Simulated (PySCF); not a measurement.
# B2PLYP/STO-6G run of BH4O− (SMILES [BH3-]O)

Aim: the vertical ionisation energy of BH4O− at B2PLYP/STO-6G, from 2 runs. 

Program for the calculation: PySCF 2.14.0.

7 further runs of the same task are left out: 7 set aside as unsound or not needed.

## (1) The structure to begin with

BH4O− has 6 atoms, charge -1, and is taken as a singlet. As SMILES, `[BH3-]O`. The shape is that of a GFN2-xTB optimisation.

Bond lengths: B1–O2 1.506 Å, B1–H3 1.247 Å, B1–H4 1.218 Å, B1–H5 1.247 Å, O2–H6 0.957 Å. Angles: B1–O2–H6 105.4°, O2–B1–H3 110.8°, O2–B1–H4 108.0°, O2–B1–H5 110.8°, H3–B1–H4 109.7°, H3–B1–H5 107.7°, H4–B1–H5 109.8°.

## (2) The energy at B2PLYP/STO-6G

File start.xyz:

```xyz
6
BH4O
B     -0.074670    -0.173680    -0.316420
O     -0.013550     1.016190     0.603980
H      1.062740    -0.650510    -0.499740
H     -0.542300     0.195170    -1.379270
H     -0.789000    -1.072510     0.169030
H      0.356770     0.685330     1.422430
```

File run.py:

```python
from pyscf import gto, dft, mp

mol = gto.M(
    atom='start.xyz',
    verbose=3,
    max_memory=1860,
    charge=-1,
    spin=0,
    basis='sto-6g',
)

calc0 = dft.RKS(mol, xc='0.53*HF + 0.47*B88, 0.73*LYP')
calc0.grids.level = 5
calc0.conv_tol = 1e-10
calc0.kernel()
if not calc0.converged:
    calc0 = calc0.newton().run(calc0.mo_coeff, calc0.mo_occ)

pt = mp.MP2(calc0, frozen=2).run()
etot = calc0.e_tot + 0.27 * pt.e_corr
print('PT2 part  %.8f' % (0.27 * pt.e_corr))
print('Final energy', etot)
```

The run is started by

```
$ OMP_NUM_THREADS=1 python run.py
```

The program printed:

```text
converged SCF energy = -101.795979726541
E(RMP2) = -101.89308726022  E_corr = -0.0971075336792382
E(SCS-RMP2) = -101.905350854583  E_corr = -0.109371128041715
PT2 part  -0.02621903
Final energy -101.8221987606346
```

It took 2.8 s on 1 thread of Arm Neoverse V1, shared host; peak memory 0.18 GiB.

## (3) Doublet neutral BH4O at the same level

File calc.py:

```python
from pyscf import gto, dft, mp

mol = gto.M(
    atom='''
B   -0.074670  -0.173680  -0.316420
O   -0.013550   1.016190   0.603980
H    1.062740  -0.650510  -0.499740
H   -0.542300   0.195170  -1.379270
H   -0.789000  -1.072510   0.169030
H    0.356770   0.685330   1.422430
''',
    spin=1,
    basis='sto-6g',
    verbose=3,
    charge=0,
    max_memory=1860,
)

mf = dft.UKS(mol)
mf.xc = '0.53*HF + 0.47*B88, 0.73*LYP'
mf.grids.level = 5
mf.conv_tol = 1e-10
mf.kernel()
if not mf.converged:
    mf = mf.newton().run(mf.mo_coeff, mf.mo_occ)

pt = mp.MP2(mf, frozen=2).run()
e_tot = mf.e_tot + 0.27 * pt.e_corr
print('PT2 part  %.8f' % (0.27 * pt.e_corr))
print('E = %.10f Eh' % e_tot)
```

The run is started by

```
$ OMP_NUM_THREADS=1 python calc.py
```

The program printed:

```text
converged SCF energy = -101.824014189878  <S^2> = 0.75678025  2S+1 = 2.0067688
E(UMP2) = -101.930985523169  E_corr = -0.106971333291242
E(SCS-UMP2) = -101.939256711466  E_corr = -0.115242521587797
PT2 part  -0.02888226
E = -101.8528964499 Eh
```

Run time: 4.8 s. Hardware: 1 thread of Arm Neoverse V1, shared host; peak memory 0.18 GiB.

## (4) Summary of results

Level: B2PLYP/STO-6G, 2 core orbitals frozen.

| quantity | value |
| --- | --- |
| singlet BH4O−: total energy | -101.82220 Eh |
| singlet BH4O−: HOMO energy (SCF part's orbitals) | 2.59 eV |
| singlet BH4O−: LUMO energy (SCF part's orbitals) | 20.58 eV |
| singlet BH4O−: HOMO–LUMO gap (to an unbound level, set by the basis) | 17.99 eV |
| doublet neutral BH4O: total energy | -101.85290 Eh |
| doublet neutral BH4O: dipole moment (SCF part) | 3.47 D |
| doublet neutral BH4O: HOMO energy (SCF part's orbitals) (highest over α and β) | -7.84 eV |
| doublet neutral BH4O: LUMO energy (SCF part's orbitals) (lowest over α and β) | -1.05 eV |
| doublet neutral BH4O: ⟨S²⟩ | 0.757 |
| vertical detachment energy (to the doublet neutral) | -0.835 eV |

**Reading.** The species is unbound against losing an electron at this level, by 0.84 eV (−80.6 kJ/mol); missing correlation or diffuse functions can give that sign where the real anion is bound. In a minimal basis such a difference can be off by several eV, whatever the method. The HOMO (singlet BH4O−) lies at positive energy, 2.59 eV; only total energies tell whether the electron is bound.
